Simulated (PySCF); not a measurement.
These 7 structures share the formula C3H5NO. Computed with PySCF 2.14.0, PBE0-D3(BJ)/def2-SVP geometry optimisation, gas phase. Energies are electronic, without zero-point or thermal terms, for one conformer each. No frequencies were run at this level. Point groups hold within 0.08 Å.

Question: Order them by energy at this level, lowest first, and give relative energies in kcal/mol.
A. `[CH3:1][CH2:2][N:3]=[C:4]=[O:5]` with C1–C2–N3–C4 -27° (ethylisocyanate)
B. `[N:1]#[C:2][CH2:3][CH2:4][OH:5]` with C2–C3–C4–O5 59°, C3–C4–O5–H -66°
C. `[CH2:1]=[N:2][C:3]([CH3:4])=[O:5]` with C1–N2–C3–C4 -125°
D. `[H]/[N:3]=[C:2](/[CH3:1])[CH:4]=[O:5]` with C1–C2–C4–O5 180°
E. `[H]/[N:1]=[CH:2]\[C@H:3]1[CH2:4][O:5]1` with N1–C2–C3–C4 140°
F. `[CH2:1]=[CH:2][NH:3][CH:4]=[O:5]` with C1–C2–N3–C4 -179°, C2–N3–C4–O5 0°
G. `[CH3:1][C@H:2]([OH:3])[C:4]#[N:5]` with C1–C2–O3–H -61°

Answer: A (0.0), F (9.7), C (18.9), B (21.2), D (22.8), G (22.9), E (47.9).

As drawn, the lowest has a C=O bond and cumulated double bonds, which the highest lacks; the highest has a three-membered ring and an N–H bond, which the lowest lacks. Neighbours under 2.5 kcal/mol apart (C=NC(C)=O and N#CCCO; N#CCCO and [H]/N=C(/C)C=O; [H]/N=C(/C)C=O and C[C@H](O)C#N) can change places with a better method, another conformer or zero-point energy.

```tsv
SMILES	E (Eh)	E rel (kcal/mol)	dipole (D)	point group	A, B, C (MHz)
CCN=C=O	-246.84762	0.0	3.14	near Cs	16319, 2794, 2466
C=CNC=O	-246.83221	9.7	3.31	Cs	19930, 2975, 2588
C=NC(C)=O	-246.81748	18.9	2.60	C1	9561, 4458, 3304
N#CCCO	-246.81378	21.2	2.95	C1	10767, 3473, 2837
[H]/N=C(/C)C=O	-246.81128	22.8	2.56	Cs	10310, 4091, 2983
C[C@H](O)C#N	-246.81116	22.9	3.30	C1	8672, 4029, 2998
[H]/N=C\[C@H]1CO1	-246.77126	47.9	2.52	C1	18076, 3218, 3112
```

Q: As an exercise, what shares would exp(−E/RT) give at 1000 K from these electronic energies alone (no entropy, no degeneracies)?

A: RT = 1.987 kcal/mol: CCN=C=O 99.2 %, C=CNC=O 0.8 %, C=NC(C)=O under 0.1 %, N#CCCO under 0.1 %, [H]/N=C(/C)C=O under 0.1 %, C[C@H](O)C#N under 0.1 %, [H]/N=C\[C@H]1CO1 under 0.1 %.

Timing: 7 timed runs behind this (PBE0-D3(BJ)/def2-SVP geometry optimisation; inputs of 10 atoms) needed 9.7 to 30 s of wall time each (median 21 s), on one thread of Arm Neoverse V1 or Arm Neoverse V2 (where recorded). Some hosts were shared, so the times are rough.
